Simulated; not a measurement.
PBE exchange is replaced step by step with exact exchange (0 % is PBE, 25 % PBE0; no dispersion term), basis def2-TZVP. System: PS₂ (the lowest doublet isomer of a short search). The state is a doublet with charge 0. Geometry: PBE-D4/def2-TZVP, each spin state at its own.

Geometry of the doublet:

Cartesian coordinates in Å:
```
P -0.386 0.285 0.218
S -0.657 -1.630 0.330
S 1.043 1.345 -0.548
```

The structure comes from a short search, and lower isomers may exist.

HOMO and LUMO are taken over both spins.

```json
{"exact exchange (%)": "0", "HOMO (eV)": "-6.11", "LUMO (eV)": "-5.22", "gap (eV)": "0.89", "⟨S²⟩": "0.754", "quartet − doublet (kJ/mol)": "200.0"}
{"exact exchange (%)": "5", "HOMO (eV)": "-6.35", "LUMO (eV)": "-5.07", "gap (eV)": "1.28", "⟨S²⟩": "0.754", "quartet − doublet (kJ/mol)": "197.2"}
{"exact exchange (%)": "10", "HOMO (eV)": "-6.60", "LUMO (eV)": "-4.92", "gap (eV)": "1.68", "⟨S²⟩": "0.755", "quartet − doublet (kJ/mol)": "194.2"}
{"exact exchange (%)": "15", "HOMO (eV)": "-6.85", "LUMO (eV)": "-4.77", "gap (eV)": "2.07", "⟨S²⟩": "0.757", "quartet − doublet (kJ/mol)": "191.1"}
{"exact exchange (%)": "35", "HOMO (eV)": "-7.85", "LUMO (eV)": "-4.16", "gap (eV)": "3.69", "⟨S²⟩": "0.762", "quartet − doublet (kJ/mol)": "177.4"}
{"exact exchange (%)": "50", "HOMO (eV)": "-8.62", "LUMO (eV)": "-3.68", "gap (eV)": "4.94", "⟨S²⟩": "0.767", "quartet − doublet (kJ/mol)": "166.0"}
```

Question: Fit a straight line to the column «quartet − doublet (kJ/mol)» against the share of exact exchange and predict its value at 25 %.

Answer: With x = exact exchange (%) and y = quartet − doublet (kJ/mol): mean x = 19.17, mean y = 187.7; Σ(x − x̄)(y − ȳ) = -1276, Σ(x − x̄)² = 1871; slope b = -0.682, intercept a = ȳ − b·x̄ = 200.8. The residuals of the fitted rows reach 0.8. At x = 25 the line gives 200.8 + (-0.682 × 25) = 183.8; the run gave 184.5, 0.7 more than the line.

Run times: 14 timed runs behind this (inputs of 3 atoms) needed 1.8 to 6 s of wall time each (median 2.4 s), on 2 threads of Arm Neoverse V1. Launch command: `dft run in.yaml --threads 2 --pin off --events-out ev --progress --plain --max-ram 4352MiB`. The hosts were shared with other jobs. The program was a development build.
